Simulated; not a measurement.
# Nudged elastic band run: CH6Si

input.yaml

```yaml
crystal:
  periodic: [false, false, false]
  atoms:
    - { symbol: Si, position_ang: [0.379773, 0.011058, 0.047275] }
    - { symbol: C, position_ang: [0.872763, -0.012393, 1.868803] }
    - { symbol: H, position_ang: [-0.012672, -0.125511, 2.511527] }
    - { symbol: H, position_ang: [1.556211, -0.848842, 2.076468] }
    - { symbol: H, position_ang: [1.38093, 0.922692, 2.146809] }
    - { symbol: H, position_ang: [1.588417, 0.163376, -0.824928] }
    - { symbol: H, position_ang: [-0.549307, 1.152211, -0.234448] }
    - { symbol: H, position_ang: [-0.313515, -1.26259, -0.329406] }
basis:
  gaussian: { orbitals: def2-TZVP }
hamiltonian:
  xc: revpbe
  dispersion: d4
neb:
  order_check: false
  images: 7
  f_tol: 0.03
  max_iterations: 60
  optimiser: fire
  climbing: immediate
  final_atoms:
    - { symbol: Si, position_ang: [0.16090934, 0.01603057, -0.87124914] }
    - { symbol: C, position_ang: [1.20772328, 0.01774745, 1.74194898] }
    - { symbol: H, position_ang: [0.14020025, -0.16162206, 1.89821177] }
    - { symbol: H, position_ang: [1.79884309, -0.80901469, 2.15313864] }
    - { symbol: H, position_ang: [1.50280587, 0.9824792, 2.16976316] }
    - { symbol: H, position_ang: [1.48892538, 0.06276191, 0.64824982] }
    - { symbol: H, position_ang: [-0.75692758, 1.0479801, -0.19608665] }
    - { symbol: H, position_ang: [-0.63987963, -1.15636147, -0.28187658] }
  initial_path:
    images:
      - { positions_ang: [[0.379773, 0.011058, 0.047275], [0.872763, -0.012393, 1.868803], [-0.012672, -0.125511, 2.511527], [1.556211, -0.848842, 2.076468], [1.38093, 0.922692, 2.146809], [1.588417, 0.163376, -0.824928], [-0.549307, 1.152211, -0.234448], [-0.313515, -1.26259, -0.329406]] }
      - { positions_ang: [[0.28701864, 0.00997264, 0.03399998], [0.94257693, -0.01078982, 1.83152708], [0.02735229, -0.17209186, 2.40347283], [1.64530411, -0.81721277, 2.08099572], [1.38204005, 0.94493047, 2.13426878], [1.60254156, 0.12194509, -0.54997844], [-0.57910135, 1.16501795, -0.29924451], [-0.40513223, -1.2417707, -0.37294145]] }
      - { positions_ang: [[0.19426429, 0.00888728, 0.02072496], [1.01239085, -0.00918664, 1.79425117], [0.06737657, -0.21867273, 2.29541867], [1.73439722, -0.78558353, 2.08552344], [1.38315011, 0.96716894, 2.12172856], [1.61666611, 0.08051417, -0.27502887], [-0.60889569, 1.17782491, -0.36404102], [-0.49674946, -1.2209514, -0.41647691]] }
      - { positions_ang: [[0.10150993, 0.00780193, 0.00744995], [1.08220478, -0.00758347, 1.75697525], [0.10740086, -0.26525359, 2.1873645], [1.82349033, -0.7539543, 2.09005115], [1.38426016, 0.98940741, 2.10918834], [1.63079067, 0.03908326, -7.931e-05], [-0.63869004, 1.19063186, -0.42883753], [-0.58836668, -1.20013211, -0.46001236]] }
      - { positions_ang: [[0.00875557, 0.00671657, -0.00582507], [1.1520187, -0.00598029, 1.71969934], [0.14742515, -0.31183446, 2.07931034], [1.91258344, -0.72232507, 2.09457887], [1.38537022, 1.01164589, 2.09664812], [1.64491522, -0.00234766, 0.27487026], [-0.66848439, 1.20343882, -0.49363403], [-0.67998391, -1.17931281, -0.50354782]] }
      - { positions_ang: [[0.04679401, 0.00904507, -0.22218109], [1.16594485, -4.835e-05, 1.72526175], [0.14561892, -0.27428136, 2.0340357], [1.88414835, -0.74399747, 2.10921881], [1.41472913, 1.00435421, 2.11492688], [1.60591776, 0.01392973, 0.36821515], [-0.69059519, 1.16457414, -0.41924719], [-0.66995784, -1.17357497, -0.44813001]] }
      - { positions_ang: [[0.08483245, 0.01137357, -0.4385371], [1.17987099, 0.00588358, 1.73082416], [0.1438127, -0.23672826, 1.98876105], [1.85571326, -0.76566988, 2.12385875], [1.44408804, 0.99706254, 2.13320564], [1.5669203, 0.03020713, 0.46156004], [-0.71270598, 1.12570946, -0.34486034], [-0.65993177, -1.16783714, -0.3927122]] }
      - { positions_ang: [[0.1228709, 0.01370207, -0.65489312], [1.19379714, 0.01181551, 1.73638657], [0.14200647, -0.19917516, 1.94348641], [1.82727818, -0.78734229, 2.13849869], [1.47344696, 0.98977087, 2.1514844], [1.52792284, 0.04648452, 0.55490493], [-0.73481678, 1.08684478, -0.27047349], [-0.6499057, -1.1620993, -0.33729439]] }
      - { positions_ang: [[0.16090934, 0.01603057, -0.87124914], [1.20772328, 0.01774745, 1.74194898], [0.14020025, -0.16162206, 1.89821177], [1.79884309, -0.80901469, 2.15313864], [1.50280587, 0.9824792, 2.16976316], [1.48892538, 0.06276191, 0.64824982], [-0.75692758, 1.0479801, -0.19608665], [-0.63987963, -1.15636147, -0.28187658]] }
```

Command:

```bash
$ dft run input.yaml --threads 2 --pin off --max-ram 3072MiB --backend cpu --events-out ev --progress --plain --runs-dir out
```

Output, in part (warnings, iteration lines, the closing report on the highest movable image, with atoms numbered from 0):

```
NEB end point (image 0): max|allowed force component| = 5.698e-3 eV/Å (the criterion of neb.relax_end_points is 1.000e-2)
NEB end point (image 8): max|allowed force component| = 1.834e-2 eV/Å (the criterion of neb.relax_end_points is 1.000e-2)
NEB iter   1: max|band force component| = 3.988e0 eV/Å  barrier→ = 4.2077 eV  barrier← = 2.1026 eV  CI = image 4  Δτ_max = 0.0578 Å  (239 SCF iters)
NEB iter   2: max|band force component| = 2.929e0 eV/Å  barrier→ = 3.7417 eV  barrier← = 1.6367 eV  CI = image 4  Δτ_max = 0.1001 Å  (201 SCF iters)
NEB iter   3: max|band force component| = 2.206e0 eV/Å  barrier→ = 3.4203 eV  barrier← = 1.3153 eV  CI = image 5  Δτ_max = 0.0452 Å  (198 SCF iters)
NEB iter   4: max|band force component| = 1.647e0 eV/Å  barrier→ = 3.3040 eV  barrier← = 1.1990 eV  CI = image 5  Δτ_max = 0.0564 Å  (205 SCF iters)
NEB iter   5: max|band force component| = 2.230e0 eV/Å  barrier→ = 3.1458 eV  barrier← = 1.0408 eV  CI = image 5  Δτ_max = 0.0709 Å  (204 SCF iters)
NEB iter   6: max|band force component| = 1.037e0 eV/Å  barrier→ = 3.0027 eV  barrier← = 0.8977 eV  CI = image 5  Δτ_max = 0.0816 Å  (202 SCF iters)
NEB iter   7: max|band force component| = 1.637e0 eV/Å  barrier→ = 2.9094 eV  barrier← = 0.8044 eV  CI = image 5  Δτ_max = 0.0253 Å  (200 SCF iters)
NEB iter   8: max|band force component| = 7.365e-1 eV/Å  barrier→ = 2.8993 eV  barrier← = 0.7943 eV  CI = image 5  Δτ_max = 0.0108 Å  (204 SCF iters)
NEB iter   9: max|band force component| = 6.284e-1 eV/Å  barrier→ = 2.8930 eV  barrier← = 0.7880 eV  CI = image 5  Δτ_max = 0.0199 Å  (210 SCF iters)
NEB iter  10: max|band force component| = 4.640e-1 eV/Å  barrier→ = 2.8820 eV  barrier← = 0.7770 eV  CI = image 5  Δτ_max = 0.0254 Å  (206 SCF iters)
NEB iter  11: max|band force component| = 3.961e-1 eV/Å  barrier→ = 2.8668 eV  barrier← = 0.7618 eV  CI = image 5  Δτ_max = 0.0281 Å  (205 SCF iters)
NEB iter  12: max|band force component| = 5.544e-1 eV/Å  barrier→ = 2.8479 eV  barrier← = 0.7429 eV  CI = image 5  Δτ_max = 0.0087 Å  (204 SCF iters)
NEB iter  13: max|band force component| = 3.233e-1 eV/Å  barrier→ = 2.8444 eV  barrier← = 0.7394 eV  CI = image 5  Δτ_max = 0.0099 Å  (203 SCF iters)
NEB iter  14: max|band force component| = 3.249e-1 eV/Å  barrier→ = 2.8385 eV  barrier← = 0.7335 eV  CI = image 5  Δτ_max = 0.0142 Å  (212 SCF iters)
NEB iter  15: max|band force component| = 2.323e-1 eV/Å  barrier→ = 2.8309 eV  barrier← = 0.7259 eV  CI = image 5  Δτ_max = 0.0176 Å  (208 SCF iters)
NEB iter  16: max|band force component| = 3.711e-1 eV/Å  barrier→ = 2.8222 eV  barrier← = 0.7172 eV  CI = image 5  Δτ_max = 0.0192 Å  (206 SCF iters)
NEB iter  17: max|band force component| = 2.986e-1 eV/Å  barrier→ = 2.8135 eV  barrier← = 0.7084 eV  CI = image 5  Δτ_max = 0.0051 Å  (208 SCF iters)
NEB iter  18: max|band force component| = 2.318e-1 eV/Å  barrier→ = 2.8122 eV  barrier← = 0.7072 eV  CI = image 5  Δτ_max = 0.0075 Å  (196 SCF iters)
NEB iter  19: max|band force component| = 1.708e-1 eV/Å  barrier→ = 2.8100 eV  barrier← = 0.7050 eV  CI = image 5  Δτ_max = 0.0099 Å  (204 SCF iters)
NEB iter  20: max|band force component| = 1.335e-1 eV/Å  barrier→ = 2.8071 eV  barrier← = 0.7020 eV  CI = image 5  Δτ_max = 0.0110 Å  (203 SCF iters)
NEB iter  21: max|band force component| = 1.748e-1 eV/Å  barrier→ = 2.8036 eV  barrier← = 0.6986 eV  CI = image 5  Δτ_max = 0.0114 Å  (204 SCF iters)
NEB iter  22: max|band force component| = 1.241e-1 eV/Å  barrier→ = 2.8000 eV  barrier← = 0.6949 eV  CI = image 5  Δτ_max = 0.0128 Å  (212 SCF iters)
NEB iter  23: max|band force component| = 1.634e-1 eV/Å  barrier→ = 2.7963 eV  barrier← = 0.6913 eV  CI = image 5  Δτ_max = 0.0029 Å  (212 SCF iters)
NEB iter  24: max|band force component| = 1.091e-1 eV/Å  barrier→ = 2.7959 eV  barrier← = 0.6909 eV  CI = image 5  Δτ_max = 0.0022 Å  (166 SCF iters)
NEB iter  25: max|band force component| = 1.004e-1 eV/Å  barrier→ = 2.7955 eV  barrier← = 0.6905 eV  CI = image 5  Δτ_max = 0.0041 Å  (153 SCF iters)
NEB iter  26: max|band force component| = 8.991e-2 eV/Å  barrier→ = 2.7948 eV  barrier← = 0.6898 eV  CI = image 5  Δτ_max = 0.0054 Å  (167 SCF iters)
NEB iter  27: max|band force component| = 8.467e-2 eV/Å  barrier→ = 2.7938 eV  barrier← = 0.6888 eV  CI = image 5  Δτ_max = 0.0060 Å  (194 SCF iters)
NEB iter  28: max|band force component| = 9.302e-2 eV/Å  barrier→ = 2.7926 eV  barrier← = 0.6876 eV  CI = image 5  Δτ_max = 0.0068 Å  (195 SCF iters)
NEB iter  29: max|band force component| = 9.928e-2 eV/Å  barrier→ = 2.7913 eV  barrier← = 0.6863 eV  CI = image 5  Δτ_max = 0.0078 Å  (195 SCF iters)
NEB iter  30: max|band force component| = 9.205e-2 eV/Å  barrier→ = 2.7899 eV  barrier← = 0.6849 eV  CI = image 5  Δτ_max = 0.0096 Å  (203 SCF iters)
NEB iter  31: max|band force component| = 9.270e-2 eV/Å  barrier→ = 2.7885 eV  barrier← = 0.6835 eV  CI = image 5  Δτ_max = 0.0115 Å  (203 SCF iters)
NEB iter  32: max|band force component| = 7.822e-2 eV/Å  barrier→ = 2.7872 eV  barrier← = 0.6821 eV  CI = image 5  Δτ_max = 0.0135 Å  (211 SCF iters)
NEB iter  33: max|band force component| = 7.578e-2 eV/Å  barrier→ = 2.7861 eV  barrier← = 0.6811 eV  CI = image 5  Δτ_max = 0.0150 Å  (207 SCF iters)
NEB iter  34: max|band force component| = 2.068e-1 eV/Å  barrier→ = 2.7855 eV  barrier← = 0.6805 eV  CI = image 5  Δτ_max = 0.0073 Å  (207 SCF iters)
NEB iter  35: max|band force component| = 3.258e-1 eV/Å  barrier→ = 2.7855 eV  barrier← = 0.6805 eV  CI = image 5  Δτ_max = 0.0029 Å  (176 SCF iters)
NEB iter  36: max|band force component| = 9.700e-2 eV/Å  barrier→ = 2.7855 eV  barrier← = 0.6805 eV  CI = image 5  Δτ_max = 0.0037 Å  (144 SCF iters)
NEB iter  37: max|band force component| = 1.934e-1 eV/Å  barrier→ = 2.7855 eV  barrier← = 0.6805 eV  CI = image 5  Δτ_max = 0.0004 Å  (147 SCF iters)
NEB iter  38: max|band force component| = 1.609e-1 eV/Å  barrier→ = 2.7855 eV  barrier← = 0.6805 eV  CI = image 5  Δτ_max = 0.0008 Å  (119 SCF iters)
NEB iter  39: max|band force component| = 1.013e-1 eV/Å  barrier→ = 2.7855 eV  barrier← = 0.6805 eV  CI = image 5  Δτ_max = 0.0010 Å  (127 SCF iters)
NEB iter  40: max|band force component| = 3.011e-2 eV/Å  barrier→ = 2.7855 eV  barrier← = 0.6805 eV  CI = image 5  Δτ_max = 0.0010 Å  (128 SCF iters)
NEB iter  41: max|band force component| = 5.191e-2 eV/Å  barrier→ = 2.7855 eV  barrier← = 0.6805 eV  CI = image 5  Δτ_max = 0.0000 Å  (129 SCF iters)
NEB iter  42: max|band force component| = 4.970e-2 eV/Å  barrier→ = 2.7855 eV  barrier← = 0.6805 eV  CI = image 5  Δτ_max = 0.0001 Å  (105 SCF iters)
NEB iter  43: max|band force component| = 4.537e-2 eV/Å  barrier→ = 2.7855 eV  barrier← = 0.6805 eV  CI = image 5  Δτ_max = 0.0001 Å  (108 SCF iters)
NEB iter  44: max|band force component| = 3.913e-2 eV/Å  barrier→ = 2.7855 eV  barrier← = 0.6805 eV  CI = image 5  Δτ_max = 0.0001 Å  (111 SCF iters)
NEB iter  45: max|band force component| = 3.366e-2 eV/Å  barrier→ = 2.7855 eV  barrier← = 0.6805 eV  CI = image 5  Δτ_max = 0.0001 Å  (112 SCF iters)
NEB iter  46: max|band force component| = 3.134e-2 eV/Å  barrier→ = 2.7855 eV  barrier← = 0.6805 eV  CI = image 5  Δτ_max = 0.0001 Å  (113 SCF iters)
NEB iter  47: max|band force component| = 2.881e-2 eV/Å  barrier→ = 2.7855 eV  barrier← = 0.6805 eV  CI = image 5  Δτ_max = 0.0000 Å  (306 SCF iters)
Total energy: -9008.72899441 eV, -331.0646842089 hartree
Atom 0 at     0.262906     0.016028    -0.515867 Å, force    -0.000114    -0.000013     0.001242 eV/Å
Atom 1 at     1.009360    -0.002764     1.720205 Å, force     0.002094     0.001827     0.002804 eV/Å
Atom 2 at     0.042731    -0.275602     2.148218 Å, force    -0.004560     0.008506    -0.007196 eV/Å
Atom 3 at     1.775912    -0.746294     1.964245 Å, force    -0.003953    -0.003792     0.004545 eV/Å
Atom 4 at     1.312300     1.013092     1.988514 Å, force     0.007121     0.001389     0.000132 eV/Å
Atom 5 at     1.594573     0.007928     0.235789 Å, force     0.001809     0.001544    -0.005078 eV/Å
Atom 6 at    -0.562231     1.203251    -0.100264 Å, force    -0.003865    -0.006749     0.009873 eV/Å
Atom 7 at    -0.532951    -1.215637    -0.178740 Å, force     0.001467    -0.002712    -0.006322 eV/Å
Dipole moment:     0.055702    -0.005348     0.253658 e Å
```

The run converged. Another band between the same ends (7 images) ends at a top of the same energy, where a vibrational analysis finds 1 clearly imaginary mode. The orbitals stay closed-shell, which can raise the energy where a bond breaks towards radicals; this wasn't checked here.

Final band (atoms are numbered from 1 in the order of the input):

| image | path coordinate (Å) | energy (kJ/mol) | Si1–C2 (Å) | Si1–H6 (Å) | C2–H6 (Å) |
| --- | --- | --- | --- | --- | --- |
| 0 | 0.00 | 0.0 | 1.89 | 1.50 | 2.79 |
| 1 | 0.33 | 2.8 | 1.88 | 1.50 | 2.68 |
| 2 | 0.66 | 30.1 | 1.86 | 1.48 | 2.41 |
| 3 | 1.00 | 107.8 | 1.93 | 1.46 | 2.11 |
| 4 | 1.34 | 221.7 | 2.12 | 1.46 | 1.84 |
| 5 | 1.67 | 268.8 | 2.36 | 1.53 | 1.60 |
| 6 | 1.99 | 236.8 | 2.46 | 1.66 | 1.28 |
| 7 | 2.31 | 206.2 | 2.68 | 1.87 | 1.15 |
| 8 | 2.63 | 203.1 | 2.82 | 2.02 | 1.13 |

Time of the run: 5.3 min on 2 threads of Arm Neoverse V1, with other jobs on the host, peak memory 0.14 GiB.
